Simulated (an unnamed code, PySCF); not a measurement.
Molecule: sum formula H₆SiN₃O (charge 0, doublet). It need not be the lowest isomer of its formula. SMILES: [NH][Si](N)(N)O
Coordinates optimised at B3LYP-D3(BJ)/def2-TZVP (unnamed code):
```
Si
O 1 1.6512
H 2 0.9600 1 116.48
N 1 1.7012 2 113.09 3 -48.31
H 4 1.0054 1 124.51 2 -58.29
H 4 1.0055 5 113.64 1 168.83
N 1 1.7108 2 102.35 3 -170.49
H 7 1.0065 1 121.13 2 173.20
H 7 1.0074 8 112.46 1 -155.63
N 1 1.7425 2 114.88 3 69.20
H 10 1.0216 1 113.66 2 40.81
```
Charge 0, spin multiplicity 2.


Property: enthalpy of formation at 298 K (from the atomisation energy, B3LYP-D3(BJ)/def2-TZVP harmonic zero-point and thermal terms from PySCF, and the atoms' enthalpies of formation in the G2/97 table, which holds older values for B and Si; no spin-orbit terms, and no core term in the frozen-core levels), in kcal/mol. Correlated levels leave the core frozen unless marked. Open shells are spin-unrestricted. Spin-orbit coupling is left out. Non-relativistic. The coupled-cluster limit lacks core correlation, which all-electron functionals hold. CBS marks a two-point X^-3 extrapolation of the correlation energy; Hartree-Fock from the larger set.

```csv
level,program,enthalpy of formation at 298 K (kcal/mol)
revPBE/def2-TZVPD,unnamed code,-63.5
LC-wPBE-D3(BJ)/def2-TZVPD,unnamed code + dftd3,-85.9
MP2/6-31G,unnamed code,156.3
MP2/cc-pV(Q+d)Z,unnamed code,-88.5
```

### Question
Predict the CCSD(T)/CBS(cc-pV(T+d)Z,cc-pV(Q+d)Z) result (unnamed code).

### Answer
-87.9 kcal/mol
